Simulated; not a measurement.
# BH2Cl− (SMILES [BH2-]Cl) at 6 levels

Wanted: a comparison of 6 runs (U-wB97X/STO-3G, UB2PLYP/STO-3G, UB3LYP/STO-3G, UCAM-B3LYP/STO-3G, UMP2/STO-3G, UCCSD(T)/STO-3G) of BH2Cl−. 

The calculation is run with an electronic-structure code.

## Step 1: The structure to begin with

BH2Cl− has 4 atoms, charge -1, and is taken as a doublet. As SMILES, `[BH2-]Cl`. The H4–B1 distance was set to 3.029 Å, away from the relaxed value. At this shape a bond of the SMILES string is far longer than usual.

Bond lengths: B1–Cl2 1.923 Å, B1–H3 1.212 Å. Angles: Cl2–B1–H3 107.8°.

## Step 2: A single-point energy at U-wB97X/STO-3G (run 1)

input.yaml reads:

```yaml
crystal:
  periodic: [false, false, false]
  atoms:
    - {symbol: B, position_ang: [0.348349, -1.812586, 0.375006]}
    - {symbol: Cl, position_ang: [1.811249, -1.555906, 1.597026]}
    - {symbol: H, position_ang: [-0.542881, -2.370816, 0.976906]}
    - {symbol: H, position_ang: [-0.353460, 0.884500, -0.812110]}
basis:
  gaussian:
    orbitals: STO-3G
total_charge: -1
magnetization:
  spin_polarized: true
  initial_magnetization: 1
hamiltonian:
  xc: {name: wB97X}
accuracy: high
```

Launch:

```bash
$ dft run input.yaml --threads 1 --pin off --max-ram 2610MiB --events-out events.jsonl --progress --plain --runs-dir runs
```

The program printed:

```text
Warning: RAYON_NUM_THREADS=1 ignored (pool sized by the plan → 1); use --threads N
Functional definition: wB97X
  name "wB97X"
  parameter omega = 0.3/bohr
  parameter cx = 0.157706
  parameter cx1 = 0.726479
  parameter cx2 = 1.04760
  parameter cx3 = -5.70635
  parameter cx4 = 13.2794
  parameter css1 = -4.33879
  parameter css2 = 18.2308
  parameter css3 = -31.7430
  parameter css4 = 17.2901
  parameter cos1 = 2.37031
  parameter cos2 = -11.3995
  parameter cos3 = 6.58405
  parameter cos4 = -3.78132
  exchange = spin_sum(e_x_unif_sr(omega)*poly(b97_u_x, 1 - cx, cx1, cx2, cx3, cx4)) + cx*exact_x_sr(omega)
      + exact_x_lr(omega)
  correlation = spin_sum(e_c_pw_same_spin*poly(b97_u_same, 1, css1, css2, css3, css4))
      + integral(e_c_pw_opposite_spin*poly(b97_u_opposite, 1, cos1, cos2, cos3, cos4))
259 factors; integrals over basis functions are off by at most 3.7e-8 eV
124 factors; integrals over basis functions are off by at most 8.6e-10 eV
mean field evaluation 1: about -13072.6914 eV, gradient 1.0e1 eV
mean field evaluation 2: about -13057.2018 eV, gradient 2.1e1 eV
mean field evaluation 4: about -13076.1730 eV, gradient 4.9e0 eV
mean field evaluation 8: about -13076.6645 eV, gradient 7.7e-1 eV
mean field evaluation 16: about -13076.6527 eV, gradient 9.8e-3 eV
mean field evaluation 32: about -13077.5658 eV, gradient 1.4e-1 eV
mean field -13077.56310389 eV, -480.5915797772 hartree, gradient 2.1e-8 eV, S^2 1.104347; 3 other end points of the search recorded, 0 dependent functions left out
reference -13077.56310256 eV, -480.5915797286 hartree; 13, 12 occupied and 3, 4 virtual orbitals, 259 factors
Total energy: -13077.56310256 eV, -480.5915797286 hartree
```

Run time: 14 s. Hardware: 1 thread of Arm Neoverse V1, shared host; peak memory 0.32 GiB.

## Step 3: The energy at UB2PLYP/STO-3G (run 2)

Changes to input.yaml since step 2:

```diff
@@ -15,3 +15,5 @@
 hamiltonian:
-  xc: {name: wB97X}
+  xc: {name: B2PLYP}
+correlation:
+  frozen_orbitals: {B: 1, Cl: 5, H: 0}
 accuracy: high
```

Launch:

```bash
$ dft run input.yaml --threads 1 --pin off --max-ram 2610MiB --events-out events.jsonl --progress --plain --runs-dir runs
```

The program printed, shortened:

```text
Warning: RAYON_NUM_THREADS=1 ignored (pool sized by the plan → 1); use --threads N
Functional definition: B2PLYP
  name "B2PLYP"
[...]
259 factors; integrals over basis functions are off by at most 3.7e-8 eV
[...]
mean field -13071.32153021 eV, -480.3622061751 hartree, gradient 3.0e-8 eV, S^2 1.234712; 4 other end points of the search recorded, 0 dependent functions left out
6 core orbitals not correlated: weight in the atoms' cores, before any rotation towards them, 1.000 or more for the frozen orbitals, at most 0.000 for the correlated occupied ones
reference -13071.32154791 eV, -480.3622068258 hartree; 7, 6 occupied and 3, 4 virtual orbitals, 259 factors
second order -0.94845735 eV of doubles, -0.00000000 eV of singles
Total energy: -13071.57763140 eV, -480.3716177203 hartree
```

It took 3.6 s on 1 thread of Arm Neoverse V1, shared host; peak memory 0.12 GiB.

Runs 3 to 5 aren't shown in full; the table further down has their settings and results.

## Step 4: A single-point energy at UCCSD(T)/STO-3G (run 6)

job.yaml reads:

```yaml
crystal:
  periodic: [false, false, false]
  atoms:
    - {symbol: B, position_ang: [0.348349, -1.812586, 0.375006]}
    - {symbol: Cl, position_ang: [1.811249, -1.555906, 1.597026]}
    - {symbol: H, position_ang: [-0.542881, -2.370816, 0.976906]}
    - {symbol: H, position_ang: [-0.353460, 0.884500, -0.812110]}
basis:
  gaussian:
    orbitals: STO-3G
total_charge: -1
magnetization:
  spin_polarized: true
  initial_magnetization: 1
correlation:
  method: ccsd_t
  frozen_orbitals: {B: 1, Cl: 5, H: 0}
accuracy: high
scf:
  omitted_lower_state_checks: [cluster_reference, increment]
```

Launch:

```bash
$ dft run job.yaml --threads 1 --pin off --max-ram 2610MiB --events-out events.jsonl --progress --plain --runs-dir runs
```

The program printed:

```text
Warning: RAYON_NUM_THREADS=1 ignored (pool sized by the plan → 1); use --threads N
[... 15 lines left out ...]
6 core orbitals not correlated: weight in the atoms' cores, before any rotation towards them, 1.000 or more for the frozen orbitals, at most 0.000 for the correlated occupied ones
[... 54 lines left out ...]
Total energy: -13056.72063563 eV, -479.8256331964 hartree
Checks for a lower state left out: cluster_reference, increment
```

It took 0.32 s on 1 thread of Arm Neoverse V1, shared host.

## Step 5: All runs side by side

```csv
run,level,frozen core orbitals,energy (Eh),⟨S²⟩,wall time
1,U-wB97X/STO-3G,–,-480.591580,1.104,14 s
2,UB2PLYP/STO-3G,6,-480.371618,1.235,3.6 s
3,UB3LYP/STO-3G,–,-480.610395,1.074,3.6 s
4,UCAM-B3LYP/STO-3G,–,-480.561016,1.143,3.6 s
5,UMP2/STO-3G,6,-479.813170,1.727,0.2 s
6,UCCSD(T)/STO-3G,6,-479.825633,1.727,0.32 s
```

## Step 6: What came out

| quantity | value |
| --- | --- |
| run 6: total energy | -479.82563 Eh |
| run 6: correlation energy (6 core orbitals frozen) | -31.8 mEh |
| run 6: (T) correction | -0.75 mEh |
| run 6: ⟨S²⟩ of the reference determinant | 1.727 |
| run 6: T1 diagnostic | 0.025 |

In words: Totals of different functionals can't be ranked against each other. In runs 1, 2, 3, 4, 5, 6 the basis is minimal, so the values are rough. Spin contamination of the reference: run 5 ⟨S²⟩ = 1.73, run 6 ⟨S²⟩ = 1.73, run 2 ⟨S²⟩ = 1.23, run 4 ⟨S²⟩ = 1.14, run 1 ⟨S²⟩ = 1.10, run 3 ⟨S²⟩ = 1.07. Where it is this large, the reference is a mixture of spin states, and values that rest on it are in doubt. All runs together took 25 s, the longest 14 s.
